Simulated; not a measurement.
Reactions of C₃H₄F₂, SMILES `FC1(F)CC1`.

Calculated with an electronic-structure code (gas phase, PBE0-D4/def2-TZVP geometries, no zero-point term in ΔE). CBS: MP2 limit from def2 TZ/QZ plus the TZ coupled-cluster correction, frozen cores. This one scheme is used for every species, atoms too. Functionals use def2-TZVPP. No spin–orbit coupling; open shells (•) take unrestricted orbitals. Spin–orbit coupling would lower the free atoms: a little for C, F. One conformer a species, not always the lowest.

| reaction | PBE-D4 (kJ/mol) | MP2/CBS(def2) (kJ/mol) |
| --- | --- | --- |
| `FC1(F)CC1` + `CF` → `FCC1(F)CC1` + H–F | -33 | -56 |
| `FC1(F)CC1` + H₂ → `FC1CC1` + H–F | -67 | -89 |
| `FC1(F)CC1` → `C=CC(F)F` | -27 | -35 |
| `FC1(F)CC1` → `C=C(F)CF` | -9 | -10 |
| `FC1(F)CC1` + NH₃ → `NC1(F)CC1` + H–F | -25 | -41 |
| `FC1(F)CC1` → 3 C• + 2 F• + 4 H• | 3790 | 3748 |

Task: Give the CCSD(T)/CBS values in the same order. (Estimate.)

Result: Computed: -48, -83, -44, -19, -33, 3645 kJ/mol.

Largest T1 diagnostic: 0.012, for `C=CC(F)F`.

Wall-clock times of runs on species here (2 to 12 atoms): PBE-D4/def2-TZVPP single point (10 runs), 0.1 to 2.8 s each; CCSD(T)/def2-TZVPP single point (10 runs), 0.1 s to 3.7 min each. They ran on 2 to 4 threads of various AMD EPYC and Arm Neoverse processors (where recorded). Some hosts were shared, and the program was a development build.
